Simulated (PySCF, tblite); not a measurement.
# C5H13N: protonation, NMR shifts, part 2 of 4

tblite 0.8.0 and PySCF 2.14.0. Atoms count from 0.

### Step 8. Vibrational analysis with GFN2-xTB

Job settings and geometry (Å):

```
{"job": {"kind": "ir", "xc": "GFN2-xTB", "basis": "xTB"}, "charge": 1, "multiplicity": 1}
C      1.317186    -1.152762     0.947292
C      0.676219     0.142441     0.470720
C      1.315556     0.646629    -0.812530
N     -0.819588    -0.056829     0.327900
C     -1.208814    -0.827092    -0.867525
C     -1.563930     1.214131     0.383628
H      2.363755    -0.969160     1.173287
H      0.847528    -1.521892     1.857193
H      1.282807    -1.930109     0.188544
H      0.795368     0.900862     1.251160
H      1.340532    -0.120613    -1.580721
H      2.343458     0.925452    -0.597158
H      0.817649     1.530647    -1.200357
H     -1.024887    -0.239941    -1.763836
H     -0.645405    -1.755043    -0.924388
H     -2.269068    -1.069304    -0.821648
H     -2.634688     1.022501     0.344489
H     -1.338004     1.747864     1.304654
H     -1.293912     1.841759    -0.462809
H     -1.095492    -0.611407     1.146549
```

What it wrote:

```text
mode    cm-1     km/mol
  1      73.6      0.30
  2     197.8      0.06
  3     216.6      0.03
  4     224.0      0.14
  5     265.1      0.40
  6     284.0      0.89
  7     310.3      0.14
  8     341.4      0.53
  9     410.9      0.12
 10     485.5      1.97
 11     538.2      3.02
 12     756.9      8.38
 13     933.4      4.54
 14     952.2      1.59
 15     957.2     16.02
 16     975.5      4.91
 17     995.7     15.97
 18    1030.0      0.37
 19    1078.3     15.79
 20    1092.8     30.35
 21    1142.5     28.42
 22    1179.4      2.62
 23    1187.0      1.80
 24    1198.8      2.02
 25    1272.5     23.49
 26    1283.4     15.35
 27    1322.7     20.64
 28    1336.3     13.92
 29    1405.3     15.85
 30    1414.6     21.06
 31    1422.5     25.00
 32    1430.8      8.79
 33    1444.2      7.47
 34    1451.0     14.64
 35    1461.7     32.34
 36    1464.4     21.09
 37    1471.6     18.15
 38    1483.4     18.20
 39    1488.7      7.58
 40    1498.3     18.30
 41    2956.0      9.92
 42    3035.9     15.17
 43    3048.5      0.13
 44    3051.6      1.20
 45    3054.4      1.57
 46    3054.7      6.01
 47    3057.0      5.32
 48    3061.2      3.28
 49    3065.5      7.40
 50    3068.5      4.30
 51    3069.7      5.49
 52    3072.8      2.31
 53    3076.6      2.12
 54    3198.5     16.90
ZPE 492.559  H(298)-E 516.670  G(298)-E 410.561 kJ/mol  S 355.89 J/(mol K)
```

The strongest bands and the atoms that carry them (share of the mass-weighted mode):

```
cm⁻¹  km/mol                                   atoms
1093    30.4                       H19 25 %, C1 13 %
1142    28.4                        C1 18 %, N3 16 %
1272    23.5              H19 34 %, H9 27 %, N3 11 %
1323    20.6              H9 38 %, C1 22 %, H19 17 %
1415    21.1   H11 18 %, H12 14 %, H10 13 %, C2 11 %
1422    25.0            H18 17 %, H17 17 %, H16 15 %
1462    32.3  H14 22 %, H17 18 %, H16 18 %, H15 18 %
1464    21.1            H18 29 %, H16 16 %, H17 11 %
```

### Step 9. Geometry optimisation at PBE0-D3(BJ)/def2-SVP

This step treats C₅H₁₄N+, `CC(C)[NH+](C)C`.

The job, as its differences from that of step 8:

```diff
@@ -1,2 +1,2 @@
-{"job": {"kind": "ir", "xc": "GFN2-xTB", "basis": "xTB"}, "charge": 1, "multiplicity": 1}
+{"job": {"xc": "PBE0", "basis": "def2-SVP", "d3": "d3bj", "grid": 1, "kind": "geom"}, "charge": 1, "multiplicity": 1}
 C      1.317186    -1.152762     0.947292
```

What it wrote:

```text
step   0  E = -253.00078589  max force = 0.013680
step   1  E = -253.00269805  max force = 0.002865
step   2  E = -253.00274315  max force = 0.000165
step   3  E = -253.00275956  max force = 0.001158
step   4  E = -253.00273515  max force = 0.001919
step   5  E = -253.00272609  max force = 0.001187
step   6  E = -253.00273293  max force = 0.000309
step   7  E = -253.00274156  max force = 0.000985
step   8  E = -253.00275387  max force = 0.000816
step   9  E = -253.00277459  max force = 0.000140
step  10  E = -253.00279154  max force = 0.000337
step  11  E = -253.00279808  max force = 0.000272
optimisation converged
```

It took 92 s on 1 thread of Arm Neoverse V2, shared host; peak memory 0.67 GiB.

Step by step:

```
step  energy from step 0 (eV)  largest force component (eV/Å)
   0                   0.0000                          0.7035
   1                  -0.0520                          0.1473
   2                  -0.0533                          0.0085
   3                  -0.0537                          0.0595
   4                  -0.0530                          0.0987
   5                  -0.0528                          0.0610
   6                  -0.0530                          0.0159
   7                  -0.0532                          0.0507
   8                  -0.0536                          0.0420
   9                  -0.0541                          0.0072
  10                  -0.0546                          0.0173
  11                  -0.0548                          0.0140
```

Close pairs (by a distance rule), those that changed most:

```
  bond  before (Å)  after (Å)  change (Å)
 C1–N3       1.516      1.530      +0.014
C2–H10       1.086      1.100      +0.014
 C0–H7       1.088      1.102      +0.013
 C0–H8       1.087      1.100      +0.013
C2–H12       1.086      1.099      +0.013
 C0–H6       1.086      1.099      +0.012
C2–H11       1.087      1.099      +0.012
 N3–C4       1.474      1.486      +0.012
```

The end geometry stands in the next job.

```
                         at the end point                value
  point group (found at 0.08 Å tolerance)                   C1
rotational constants (GHz, main isotopes)  4.328, 2.609, 2.335
```

### Step 10. Harmonic vibrations (C5H14N+): PBE0-D3(BJ)/def2-SVP

Job settings and geometry (Å):

```
{"job": {"xc": "PBE0", "basis": "def2-SVP", "d3": "d3bj", "grid": 2, "kind": "hessian"}, "charge": 1, "multiplicity": 1}
C      1.546367    -0.870709     0.879350
C      0.665246     0.279712     0.432536
C      1.124551     0.925271    -0.858585
N     -0.790121    -0.186479     0.354687
C     -1.074441    -1.125790    -0.761201
C     -1.756621     0.941331     0.369481
H      2.549810    -0.480528     1.098697
H      1.178178    -1.344710     1.803280
H      1.664039    -1.640466     0.102636
H      0.639907     1.038571     1.230392
H      1.226615     0.197517    -1.676503
H      2.120265     1.357307    -0.687050
H      0.474599     1.749096    -1.185463
H     -1.004310    -0.586181    -1.712342
H     -0.353185    -1.950364    -0.742620
H     -2.090220    -1.521689    -0.639687
H     -2.775852     0.540120     0.430707
H     -1.553764     1.580405     1.237506
H     -1.648212     1.521647    -0.553872
H     -0.937728    -0.712065     1.224024
```

What it wrote:

```text
coarse grid: 15176 points
cycle   1  E = -252.9206416676  dE =  5.511e-01  |g| = 4.368e-01  |ddm| = 4.050e+00
cycle   2  E = -252.8991830404  dE =  2.146e-02  |g| = 5.627e-01  |ddm| = 9.854e-01
cycle   3  E = -252.9678990928  dE = -6.872e-02  |g| = 5.281e-02  |ddm| = 4.556e-01
cycle   4  E = -252.9683557298  dE = -4.566e-04  |g| = 2.547e-02  |ddm| = 6.030e-02
cycle   5  E = -252.9685033673  dE = -1.476e-04  |g| = 3.480e-03  |ddm| = 2.263e-02
cycle   6  E = -252.9685063523  dE = -2.985e-06  |g| = 4.798e-04  |ddm| = 4.740e-03
final grid: 142240 points
cycle   7  E = -253.0027595471  dE = -6.480e-05  |g| = 9.063e-03  |ddm| = 4.330e-02
cycle   8  E = -253.0027571874  dE =  2.360e-06  |g| = 9.623e-03  |ddm| = 1.737e-02
cycle   9  E = -253.0027814352  dE = -2.425e-05  |g| = 5.251e-04  |ddm| = 9.092e-03
cycle  10  E = -253.0027814922  dE = -5.702e-08  |g| = 2.050e-04  |ddm| = 7.833e-04
cycle  11  E = -253.0027815015  dE = -9.305e-09  |g| = 4.863e-05  |ddm| = 1.967e-04
cycle  12  E = -253.0027815020  dE = -4.578e-10  |g| = 1.645e-05  |ddm| = 5.385e-05
cycle  13  E = -253.0027815020  dE = -5.923e-11  |g| = 3.024e-06  |ddm| = 1.579e-05
converged SCF energy = -253.0027815020

mode    cm-1
  1      64.2
  2     204.0
  3     235.0
  4     249.4
  5     271.0
  6     289.0
  7     307.6
  8     349.4
  9     418.9
 10     494.7
 11     556.0
 12     732.2
 13     911.3
 14     936.3
 15     943.5
 16     963.5
 17    1022.6
 18    1049.8
 19    1089.5
 20    1111.7
 21    1171.4
 22    1211.1
 23    1225.6
 24    1249.5
 25    1341.1
 26    1370.9
 27    1393.9
 28    1411.1
 29    1420.1
 30    1423.2
 31    1434.9
 32    1448.3
 33    1452.1
 34    1462.4
 35    1468.9
 36    1475.8
 37    1479.1
 38    1484.1
 39    1490.1
 40    1495.0
 41    3065.6
 42    3079.1
 43    3097.9
 44    3103.5
 45    3105.5
 46    3163.1
 47    3179.4
 48    3181.0
 49    3183.1
 50    3215.9
 51    3219.6
 52    3226.0
 53    3233.5
 54    3469.0
ZPE 506.203  H(298)-E 530.013  G(298)-E 424.512 kJ/mol  S 353.85 J/(mol K)
```

It took 10 min on 1 thread of Arm Neoverse V2, shared host; peak memory 2.1 GiB.

Zero-point energy 506.20 kJ/mol (xTB gave 492.56).

### Step 11. Single point (C₅H₁₄N+): wB97X-D3(BJ)/def2-TZVP

Geometry: PBE0-D3(BJ)/def2-SVP.

The job, as its differences from that of step 10:

```diff
@@ -1,2 +1,2 @@
-{"job": {"xc": "PBE0", "basis": "def2-SVP", "d3": "d3bj", "grid": 2, "kind": "hessian"}, "charge": 1, "multiplicity": 1}
+{"job": {"kind": "sp", "xc": "wB97X", "basis": "def2-TZVP", "d3": "d3bj", "grid": 2}, "charge": 1, "multiplicity": 1}
 C      1.546367    -0.870709     0.879350
```

What it wrote:

```text
coarse grid: 15176 points
cycle   1  E = -253.6789909506  dE =  9.555e-01  |g| = 4.694e-01  |ddm| = 2.824e+00
cycle   2  E = -253.7024540801  dE = -2.346e-02  |g| = 4.315e-01  |ddm| = 6.786e-01
cycle   3  E = -253.7395738248  dE = -3.712e-02  |g| = 4.652e-02  |ddm| = 2.246e-01
cycle   4  E = -253.7400331966  dE = -4.594e-04  |g| = 1.993e-02  |ddm| = 7.938e-02
cycle   5  E = -253.7401205667  dE = -8.737e-05  |g| = 3.475e-03  |ddm| = 2.033e-02
cycle   6  E = -253.7401235857  dE = -3.019e-06  |g| = 8.946e-04  |ddm| = 6.409e-03
final grid: 142240 points
cycle   7  E = -253.7194016621  dE = -8.161e-05  |g| = 3.913e-03  |ddm| = 5.073e-02
cycle   8  E = -253.7194043797  dE = -2.718e-06  |g| = 2.315e-03  |ddm| = 7.358e-03
cycle   9  E = -253.7194055170  dE = -1.137e-06  |g| = 3.812e-04  |ddm| = 1.743e-03
cycle  10  E = -253.7194055544  dE = -3.744e-08  |g| = 1.811e-04  |ddm| = 8.438e-04
cycle  11  E = -253.7194055612  dE = -6.808e-09  |g| = 3.541e-05  |ddm| = 1.548e-04
converged SCF energy = -253.7194055612
```

Wall time 16 s (1 thread of Arm Neoverse V2, shared host); peak memory 1.1 GiB.

### Step 12. Single point (C5H13N): wB97X-D3(BJ)/def2-TZVP in ethanol

Geometry: PBE0-D3(BJ)/def2-SVP.

Job settings and geometry (Å):

```
{"job": {"kind": "sp", "xc": "wB97X", "basis": "def2-TZVP", "d3": "d3bj", "grid": 2, "solvent": "ethanol"}, "charge": 0, "multiplicity": 1}
C      0.975540    -0.823807     1.107740
C      0.718875     0.334148     0.138604
C      1.641994     0.257562    -1.071558
N     -0.673322     0.490843    -0.270187
C     -1.265212    -0.637598    -0.939770
C     -1.530197     1.029666     0.750771
H      2.015935    -0.807863     1.466528
H      0.319096    -0.768918     1.989714
H      0.809688    -1.798726     0.622402
H      0.964931     1.270627     0.669755
H      1.531601    -0.695187    -1.613241
H      2.694510     0.331275    -0.759257
H      1.422032     1.077683    -1.770144
H     -2.221726    -0.336118    -1.396297
H     -0.615972    -0.994057    -1.752262
H     -1.480253    -1.503104    -0.273541
H     -2.501432     1.312648     0.313442
H     -1.743807     0.329562     1.590720
H     -1.081377     1.938749     1.180784
```

What it wrote:

```text
final grid: 136872 points
cycle   1  E = -253.3358479061  dE = -2.855e-04  |g| = 1.012e-02  |ddm| = 1.009e-01
cycle   2  E = -253.3358755228  dE = -2.762e-05  |g| = 7.437e-03  |ddm| = 3.307e-02
cycle   3  E = -253.3358876584  dE = -1.214e-05  |g| = 1.788e-03  |ddm| = 7.494e-03
cycle   4  E = -253.3358893153  dE = -1.657e-06  |g| = 6.706e-04  |ddm| = 7.872e-03
cycle   5  E = -253.3358895438  dE = -2.285e-07  |g| = 1.708e-04  |ddm| = 3.474e-03
cycle   6  E = -253.3358895569  dE = -1.314e-08  |g| = 4.233e-05  |ddm| = 6.873e-04
cycle   7  E = -253.3358895589  dE = -1.963e-09  |g| = 8.705e-06  |ddm| = 4.320e-04
converged SCF energy = -253.3358895589
```

It took 15 s on 1 thread of Arm Neoverse V2, shared host; peak memory 1.4 GiB.

### Step 13. Single point (C₅H₁₄N+): wB97X-D3(BJ)/def2-TZVP in ethanol

Geometry: PBE0-D3(BJ)/def2-SVP.

Job settings and geometry (Å):

```
{"job": {"kind": "sp", "xc": "wB97X", "basis": "def2-TZVP", "d3": "d3bj", "grid": 2, "solvent": "ethanol"}, "charge": 1, "multiplicity": 1}
C      1.546367    -0.870709     0.879350
C      0.665246     0.279712     0.432536
C      1.124551     0.925271    -0.858585
N     -0.790121    -0.186479     0.354687
C     -1.074441    -1.125790    -0.761201
C     -1.756621     0.941331     0.369481
H      2.549810    -0.480528     1.098697
H      1.178178    -1.344710     1.803280
H      1.664039    -1.640466     0.102636
H      0.639907     1.038571     1.230392
H      1.226615     0.197517    -1.676503
H      2.120265     1.357307    -0.687050
H      0.474599     1.749096    -1.185463
H     -1.004310    -0.586181    -1.712342
H     -0.353185    -1.950364    -0.742620
H     -2.090220    -1.521689    -0.639687
H     -2.775852     0.540120     0.430707
H     -1.553764     1.580405     1.237506
H     -1.648212     1.521647    -0.553872
H     -0.937728    -0.712065     1.224024
```

What it wrote:

```text
final grid: 142240 points
cycle   1  E = -253.8083202614  dE = -1.368e-03  |g| = 2.020e-02  |ddm| = 2.179e-01
cycle   2  E = -253.8084169138  dE = -9.665e-05  |g| = 1.523e-02  |ddm| = 5.790e-02
cycle   3  E = -253.8084668785  dE = -4.996e-05  |g| = 3.243e-03  |ddm| = 1.236e-02
cycle   4  E = -253.8084710596  dE = -4.181e-06  |g| = 1.105e-03  |ddm| = 9.858e-03
cycle   5  E = -253.8084714898  dE = -4.302e-07  |g| = 3.379e-04  |ddm| = 2.960e-03
cycle   6  E = -253.8084715229  dE = -3.306e-08  |g| = 5.206e-05  |ddm| = 5.595e-04
cycle   7  E = -253.8084715243  dE = -1.437e-09  |g| = 2.179e-05  |ddm| = 2.354e-04
converged SCF energy = -253.8084715243
```

Run time: 16 s. Hardware: 1 thread of Arm Neoverse V2, shared host; peak memory 1.5 GiB.

### Step 14. Protonation: wB97X-D3(BJ)/def2-TZVP

This step combines the energies above: geometries from PBE0-D3(BJ)/def2-SVP, zero-point and thermal terms from PBE0-D3(BJ)/def2-SVP.

Job settings and geometry (Å):

```
{"job": {"kind": "pa", "geom": {"xc": "PBE0", "basis": "def2-SVP", "d3": "d3bj", "grid": 1}, "hess": 1, "level": {"xc": "wB97X", "basis": "def2-TZVP", "d3": "d3bj", "solvents": ["ethanol"]}}, "charge": 0, "multiplicity": 1}
C      0.975540    -0.823807     1.107740
C      0.718875     0.334148     0.138604
C      1.641994     0.257562    -1.071558
N     -0.673322     0.490843    -0.270187
C     -1.265212    -0.637598    -0.939770
C     -1.530197     1.029666     0.750771
H      2.015935    -0.807863     1.466528
H      0.319096    -0.768918     1.989714
H      0.809688    -1.798726     0.622402
H      0.964931     1.270627     0.669755
H      1.531601    -0.695187    -1.613241
H      2.694510     0.331275    -0.759257
H      1.422032     1.077683    -1.770144
H     -2.221726    -0.336118    -1.396297
H     -0.615972    -0.994057    -1.752262
H     -1.480253    -1.503104    -0.273541
H     -2.501432     1.312648     0.313442
H     -1.743807     0.329562     1.590720
H     -1.081377     1.938749     1.180784
```

Output (the driver's rows laid out field by field):

```text
protonation site by site, wB97X-D3(BJ)/def2-TZVP // PBE0-D3(BJ)/def2-SVP

row 1
  formula                 C5H14N
  charge                  1
  multiplicity            1
  smiles                  CC(C)[NH+](C)C
  kept                    yes
  pieces                  1
  point_group             C1
  atom                    3
  element                 N
  electronic              1015.77
  enthalpy                980.2
  free_energy             947.7
  solution                ethanol 1172.69
  share_gas               1.0
  share_solution          ethanol 1.0
```

It took 23 min on 1 thread of Arm Neoverse V2, shared host; peak memory 1.5 GiB.

Energy given off on adding a proton (kJ/mol, gas phase, 298 K for the thermal columns):

```
site         product  electronic  enthalpy  free energy
  N3  CC(C)[NH+](C)C      1015.8     980.2        947.7
```

Free energies in a continuum (kJ/mol, same sign; the bare proton is left unsolvated, so these are no solution acidities or basicities): ethanol: N3 1172.7.

### Step 15. NMR shifts: GIAO PBE0/pcSseg-1

The job, as its differences from that of step 14:

```diff
@@ -1,2 +1,2 @@
-{"job": {"kind": "pa", "geom": {"xc": "PBE0", "basis": "def2-SVP", "d3": "d3bj", "grid": 1}, "hess": 1, "level": {"xc": "wB97X", "basis": "def2-TZVP", "d3": "d3bj", "solvents": ["ethanol"]}}, "charge": 0, "multiplicity": 1}
+{"job": {"kind": "nmr", "xc": "PBE0", "basis": "pcSseg-1", "pop": false}, "charge": 0, "multiplicity": 1}
 C      0.975540    -0.823807     1.107740
```

Level: GIAO PBE0/pcSseg-1 NMR shielding, non-relativistic, gas phase.

What it wrote:

```text
coarse grid: 14552 points
cycle   1  E = -252.6729844558  dE =  3.596e-01  |g| = 4.002e-01  |ddm| = 3.532e+00
cycle   2  E = -252.6664959597  dE =  6.488e-03  |g| = 4.415e-01  |ddm| = 8.656e-01
cycle   3  E = -252.7170324299  dE = -5.054e-02  |g| = 5.093e-02  |ddm| = 4.786e-01
cycle   4  E = -252.7174294423  dE = -3.970e-04  |g| = 2.521e-02  |ddm| = 6.063e-02
cycle   5  E = -252.7175572203  dE = -1.278e-04  |g| = 5.005e-03  |ddm| = 2.478e-02
cycle   6  E = -252.7175620781  dE = -4.858e-06  |g| = 1.209e-03  |ddm| = 5.577e-03
final grid: 136872 points
cycle   7  E = -252.7530242516  dE = -4.335e-05  |g| = 9.313e-03  |ddm| = 3.009e-02
cycle   8  E = -252.7530161158  dE =  8.136e-06  |g| = 1.090e-02  |ddm| = 1.848e-02
cycle   9  E = -252.7530470272  dE = -3.091e-05  |g| = 6.823e-04  |ddm| = 1.035e-02
cycle  10  E = -252.7530471159  dE = -8.875e-08  |g| = 2.577e-04  |ddm| = 8.056e-04
cycle  11  E = -252.7530471290  dE = -1.306e-08  |g| = 5.176e-05  |ddm| = 2.234e-04
cycle  12  E = -252.7530471295  dE = -4.580e-10  |g| = 2.257e-05  |ddm| = 6.809e-05
converged SCF energy = -252.7530471295

GIAO shielding tensors (ppm)
atom      isotropic    diamagn.    paramagn.     s11        s22        s33       span
  0 C      173.761     249.503     -75.742    162.834    171.182    187.266     24.432
  1 C      129.191     244.632    -115.441    111.218    115.839    160.517     49.299
  2 C      160.869     247.060     -86.190    136.733    158.216    187.659     50.926
  3 N      227.243     323.997     -96.754    183.539    235.646    262.543     79.004
  4 C      150.453     247.194     -96.740    126.441    140.466    184.454     58.013
  5 C      139.448     246.157    -106.709    110.412    122.535    185.397     74.985
  6 H       30.872      30.310       0.562     26.630     28.437     37.549     10.919
  7 H       30.032      31.182      -1.150     24.583     29.406     36.106     11.523
  8 H       30.625      31.377      -0.751     26.513     29.757     35.605      9.092
  9 H       28.803      33.170      -4.367     25.448     27.866     33.095      7.647
 10 H       30.087      30.850      -0.763     26.548     29.334     34.379      7.832
 11 H       30.314      29.506       0.808     26.089     28.007     36.847     10.759
 12 H       30.146      29.944       0.202     26.090     27.583     36.765     10.675
 13 H       29.330      30.079      -0.749     24.950     26.749     36.289     11.339
 14 H       28.904      31.408      -2.505     23.760     28.223     34.729     10.969
 15 H       29.590      30.927      -1.337     24.918     28.154     35.698     10.780
 16 H       28.927      29.600      -0.674     24.695     26.174     35.912     11.217
 17 H       29.000      30.408      -1.408     24.626     27.458     34.916     10.290
 18 H       29.058      30.443      -1.384     24.924     26.445     35.806     10.882
```

Run time: 14 s. Hardware: 1 thread of Arm Neoverse V2, shared host; peak memory 1 GiB.

Shifts follow as δ = σ(reference) − σ, with reference shieldings (ppm) from runs at the same level and on the same kind of geometry: $^{1}$H TMS 31.27, $^{13}$C TMS 184.4, $^{15}$N NH3 265.7. The references are single molecules in the gas phase, so shifts against H2O, NH3, PH3, H3PO4 or CFCl3 are not on the usual liquid scales and can be off by tens of ppm. Atoms listed in one row are averaged.

```
                       atoms                              environment  σ (ppm)  δ (ppm)  δ scaled to CDCl3
                          C1                       sp3 CH bonded to N    129.2     55.2               53.1
                      C4, C5                methyl carbon bonded to N    145.0     39.5               37.8
                      C0, C2                            methyl carbon    167.3     17.1               16.1
                          H9        hydrogen on an sp3 CH bonded to N    28.80     2.46               2.55
H13, H14, H15, H16, H17, H18  hydrogen on a methyl carbon bonded to N    29.13     2.13               2.24
   H6, H7, H8, H10, H11, H12              hydrogen on a methyl carbon    30.35     0.92               1.09
                          N3                           amine nitrogen    227.2     38.4                  –
```

The scaled column applies a straight-line fit of computed shieldings to shifts measured in CDCl3 (root-mean-square error 0.21 ppm for H, 2.0 ppm for C).

[end of part 2 of 4]
